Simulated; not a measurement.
## Worked example: the enthalpy of C4H11N + CH4S → C4H10S + CH5N

Species: C4H11N (tert-butylamine) `CC(C)(C)N`, singlet; CH4S (methanethiol) `CS`, singlet; C4H10S (2-methyl-2-propanethiol) `CC(C)(C)S`, singlet; CH5N (methylamine) `CN`, singlet. The partners trade NH2 for SH; both sit on C, so the bond types are kept.

Shapes, held fixed at every level: PBE0-D4/def2-TZVP. Flexible molecules stand in one conformer, not always the lowest. Programs: an electronic-structure code. The zero-point and thermal terms to 298 K, harmonic and unscaled (PBE0-D4/def2-TZVP), stand in the table.

At PBE-D4/def2-TZVPP; 1 Eh = 2625.50 kJ/mol:

| species | energy (Eh) | H(298 K) − E (kJ/mol) | tabulated ΔfH (kJ/mol) |
| --- | --- | --- | --- |
| C4H11N | -213.599523 | 410.4 | -121.0 |
| CH4S | -438.497927 | 133.0 | -22.9 |
| C4H10S | -556.324647 | 364.8 | -109.6 |
| CH5N | -95.769152 | 180.0 | -20.9 |

Work out the reaction enthalpy at 298 K from the calculation and from the table of heats.


1. Electronic: (-556.324647) + (-95.769152) − [(-213.599523) + (-438.497927)] = 0.003651 Eh = +9.6 kJ/mol.
2. Zero-point and thermal: (364.8) + (180.0) − [(410.4) + (133.0)] = +1.4 kJ/mol.
3. Computed ΔH = +11.0 kJ/mol.
4. From the heats of formation (Active Thermochemical Tables, CRC Handbook of Chemistry and Physics): (-109.6) + (-20.9) − [(-121.0) + (-22.9)] = +13.4 kJ/mol.
5. Computed less tabulated: -2.4 kJ/mol. Tabulated heats carry uncertainties of their own.

Wall time of the runs with 6 to 16 atoms in the input: PBE-D4/def2-TZVPP single point (4 runs), 0.4 to 4.4 s each; PBE0-D4/def2-TZVP vibrational analysis (4 runs), 7.5 s to 5.1 min each. They ran on 2 to 4 threads of Intel Xeon or Intel Xeon 6975P-C (where recorded). Each time covers all that its run computed. Some hosts were shared, so the times are rough. The program was a development build.
